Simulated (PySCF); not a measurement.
C₂H₆S, triplet, at the geometry of the source list (a higher spin typed on purpose: for a closed-shell molecule this is an excited state); MP2/def2-SVPD run with PySCF.

PySCF was given this input:
```python
from pyscf import gto, scf, mp

mol = gto.Mole()
mol.atom = '''
    C    -0.79640000    0.53010000    0.05840000
    C     0.09700000   -0.67710000   -0.14880000
    S     1.71710000   -0.49070000    0.67610000
    H    -1.76070000    0.36040000   -0.41580000
    H    -0.34760000    1.42080000   -0.37700000
    H    -0.95460000    0.70670000    1.11970000
    H    -0.33710000   -1.56940000    0.30160000
    H     0.27990000   -0.86670000   -1.20670000
    H     2.10240000    0.58600000   -0.00740000
'''
mol.basis = 'def2-svpd'
mol.spin = 2
mol.verbose = 5
mol.build()

mf = scf.UHF(mol)
mf.kernel()

pt = mp.MP2(mf, frozen=7)
pt.kernel()
print('E(MP2) = %.10f' % pt.e_tot)
```

What the program printed (banner, timings and long lists left out):

```
PySCF version 2.14.0

[INPUT] verbose = 5
[INPUT] max_memory = 4000
[INPUT] num. atoms = 9
[INPUT] num. electrons = 34
[INPUT] charge = 0
[INPUT] spin (= nelec alpha-beta = 2S) = 2
[INPUT] symmetry False subgroup None
[INPUT] Mole.unit = angstrom
[INPUT] Symbol           X                Y                Z      unit          X                Y                Z       unit  Magmom
[...]
[INPUT] ---------------- BASIS SET ----------------
[INPUT] l, kappa, [nprim/nctr], expnt,             c_1 c_2 ...
[INPUT] H
[...]
                                1.9622572         0.13796524
                                0.44453796        0.47831935
[...]
[INPUT] C
[...]
                                186.29004992      0.040638409211
                                42.251176346      0.18025593888
                                11.676557932      0.46315121755
                                3.5930506482      0.44087173314
[...]
                                2.0103545142      0.21117025112
                                0.54771004707     0.51328172114
[...]
[INPUT] S
[...]
                                1381.5105503      -0.016683029937
                                313.8714758       -0.075262436116
                                88.053870623      -0.19376827038
                                27.039914905      -0.17718020803
[...]
                                4.9664522326      0.65066293018
                                2.0116242047      0.59712155354
[...]
                                61.306894736      -0.066547669241
                                19.103729887      -0.24828595903
                                6.6567720378      -0.48703847402
                                2.3959635161      -0.39337850312
[...]
nuclear repulsion = 107.673407902493
number of shells = 51
number of NR pGTOs = 165
number of NR cGTOs = 115
basis = def2-svpd
ecp = {}

******** <class 'pyscf.scf.uhf.UHF'> ********
method = UHF
initial guess = minao
damping factor = 0
level_shift factor = 0
DIIS = <class 'pyscf.scf.diis.CDIIS'>
diis_start_cycle = 1
diis_space = 8
diis_damp = 0
SCF conv_tol = 1e-09
SCF conv_tol_grad = None
SCF max_cycles = 50
direct_scf = True
direct_scf_tol = 1e-13
number electrons alpha = 18  beta = 16
Set gradient conv threshold to 3.16228e-05
E1 = -867.3862630464893  E2 = 282.9249951960335  Ecoul = 320.49591563854796  Exc = -37.57092044251448
init E= -476.787859947963
cond(S) = 30878.045424513944

  alpha mo_energy =
[-9.19554769e+01 -1.13150508e+01 -1.13091680e+01 -9.00865580e+00
 -6.68731188e+00 -6.68620562e+00 -6.68433881e+00 -1.45582754e+00
 -1.10101740e+00 -9.05124832e-01 -6.05462637e-01 -5.38535947e-01
 -4.95622861e-01 -4.31865348e-01 -3.89206840e-01 -3.67773329e-01
 -2.78024496e-01  5.18766168e-02  7.08916404e-02  9.97504185e-02
  1.01345083e-01  1.10093703e-01  1.46081236e-01  1.53366809e-01
  1.71437027e-01  1.88044549e-01  1.98975857e-01  2.04536653e-01
  2.32084311e-01  2.52069869e-01  2.57291228e-01  2.70961750e-01
  2.74929701e-01  2.94343417e-01  3.18124191e-01  3.36114733e-01
  3.61977623e-01  3.70157285e-01  3.83538730e-01  4.06070510e-01
  4.13425490e-01  4.23110745e-01  4.33656173e-01  4.43664992e-01
  4.50174347e-01  4.59205469e-01  4.61752287e-01  4.68083281e-01
  4.80503345e-01  4.86297804e-01  5.00352223e-01  5.08945401e-01
  5.16352435e-01  5.38709287e-01  5.48756813e-01  5.69119399e-01
  5.74861573e-01  5.90087258e-01  6.07850333e-01  6.25652859e-01
  6.36092313e-01  6.44094462e-01  6.52786266e-01  6.84668682e-01
  9.04157058e-01  9.28487449e-01  9.57041753e-01  9.84480856e-01
  1.02546744e+00  1.04742239e+00  1.08078719e+00  1.10803131e+00
  1.11441261e+00  1.14557318e+00  1.15235163e+00  1.19160550e+00
  1.21530012e+00  1.23483332e+00  1.24787173e+00  1.27006935e+00
  1.29423058e+00  1.33587320e+00  1.44556983e+00  1.45499244e+00
  1.51151888e+00  1.54814753e+00  1.58850594e+00  1.77976225e+00
  1.78776240e+00  1.83849639e+00  1.89921440e+00  1.91142477e+00
[...]
  2.33681419e-01  2.50565246e-01  2.61853903e-01  2.71950208e-01
  2.80372515e-01  2.95594923e-01  3.18432362e-01  3.36985075e-01
  3.59955841e-01  3.65134882e-01  3.98350571e-01  4.12032817e-01
  4.20968885e-01  4.23120962e-01  4.43362571e-01  4.54430484e-01
  4.57068479e-01  4.70554177e-01  4.77504249e-01  4.86580758e-01
  4.88163223e-01  4.95155850e-01  5.00486520e-01  5.13543211e-01
  5.36276935e-01  5.40766463e-01  5.50690006e-01  5.65446481e-01
  5.77267643e-01  5.97115137e-01  6.10118509e-01  6.29770881e-01
  6.37196510e-01  6.49740793e-01  6.54625895e-01  6.85415620e-01
  8.96422253e-01  9.18586116e-01  9.49677340e-01  9.66263295e-01
  1.03140227e+00  1.06205999e+00  1.09727146e+00  1.11890379e+00
  1.14569190e+00  1.16669293e+00  1.18208638e+00  1.22469772e+00
  1.23622825e+00  1.25037517e+00  1.25628923e+00  1.26982297e+00
  1.30759901e+00  1.33122188e+00  1.44603091e+00  1.47112437e+00
  1.52393764e+00  1.54781511e+00  1.58726436e+00  1.81456655e+00
  1.82325118e+00  1.86015349e+00  1.93525097e+00  1.93947906e+00
  1.98206554e+00  2.05455745e+00  2.07407461e+00  2.17230887e+00
  2.23017613e+00  2.24436092e+00  2.27868273e+00  2.29044904e+00
  2.36360428e+00  2.40618640e+00  2.48605115e+00  2.56830841e+00
  2.60407519e+00  2.71275047e+00  2.77533932e+00  2.84650629e+00
  2.93873922e+00  2.95233641e+00  3.18111288e+00  3.32857178e+00
  3.38843841e+00  3.44258697e+00  3.48685381e+00]
  beta  mo_energy =
[-9.20053917e+01 -1.12770161e+01 -1.12448226e+01 -9.03165014e+00
 -6.72054040e+00 -6.71493345e+00 -6.70398507e+00 -1.07852894e+00
 -9.39248149e-01 -8.22879741e-01 -6.52248565e-01 -6.06645241e-01
 -5.65393379e-01 -5.36425252e-01 -5.11870847e-01 -4.66317830e-01
 -1.95372872e-02  9.02347188e-02  9.56667262e-02  1.13732222e-01
  1.20979777e-01  1.37351826e-01  1.59453629e-01  1.99540307e-01
  2.03019657e-01  2.05422645e-01  2.19105536e-01  2.31406557e-01
  2.47642434e-01  2.59922437e-01  2.80989657e-01  2.88291310e-01
  2.93977009e-01  3.13333283e-01  3.34926415e-01  3.52603611e-01
  3.78052825e-01  3.87592594e-01  4.18464595e-01  4.27884922e-01
  4.31851878e-01  4.47016727e-01  4.59933450e-01  4.65635661e-01
  4.66806703e-01  4.78007660e-01  4.87343326e-01  4.94848443e-01
  4.97182501e-01  5.04285289e-01  5.07749017e-01  5.23549395e-01
  5.45327273e-01  5.50550103e-01  5.56817771e-01  5.73690895e-01
  5.89744129e-01  6.02069241e-01  6.19904130e-01  6.35991786e-01
  6.47401893e-01  6.56906089e-01  6.63397508e-01  6.90467356e-01
  9.27424029e-01  9.49782431e-01  9.74667850e-01  1.02738977e+00
  1.06345318e+00  1.08431763e+00  1.12359854e+00  1.14199884e+00
  1.15321942e+00  1.17700712e+00  1.19331642e+00  1.23211542e+00
  1.24538649e+00  1.26308648e+00  1.27646834e+00  1.30270045e+00
  1.31552960e+00  1.36026101e+00  1.47346447e+00  1.47996215e+00
  1.53546944e+00  1.56660127e+00  1.61076228e+00  1.81817258e+00
  1.82607690e+00  1.86603706e+00  1.93724647e+00  1.94328053e+00
  2.00781534e+00  2.06624102e+00  2.08019767e+00  2.17671810e+00
  2.23137845e+00  2.24796840e+00  2.28077925e+00  2.29392938e+00
  2.36719014e+00  2.41277714e+00  2.48765209e+00  2.57073860e+00
  2.62800614e+00  2.71513855e+00  2.77700180e+00  2.84887854e+00
  2.94036715e+00  2.95421751e+00  3.18323264e+00  3.33096386e+00
  3.39020436e+00  3.44379595e+00  3.48826598e+00]
multiplicity <S^2> = 2.0207177  2S+1 = 3.0137802
E1 = -867.4068893458236  E2 = 283.3336115719217  Ecoul = 320.81858368479294  Exc = -37.48497211287122
Extra cycle  E= -476.399869871409  delta_E= -8.59e-11  |g|= 3.9e-06  |ddm|= 5.36e-05
converged SCF energy = -476.399869871409  <S^2> = 2.0207177  2S+1 = 3.0137802

******** <class 'pyscf.mp.ump2.UMP2'> ********
nocc = (np.int64(11), np.int64(9)), nmo = (108, 108)
frozen orbitals 7
transform (ia|jb) incore
E(UMP2) = -476.836767448661  E_corr = -0.436897577252134
E(SCS-UMP2) = -476.835420544663  E_corr = -0.435550673253691
E_corr(same-spin) = -0.102376637825619
E_corr(oppo-spin) = -0.334520939426515
E(MP2) = -476.8367674487
```
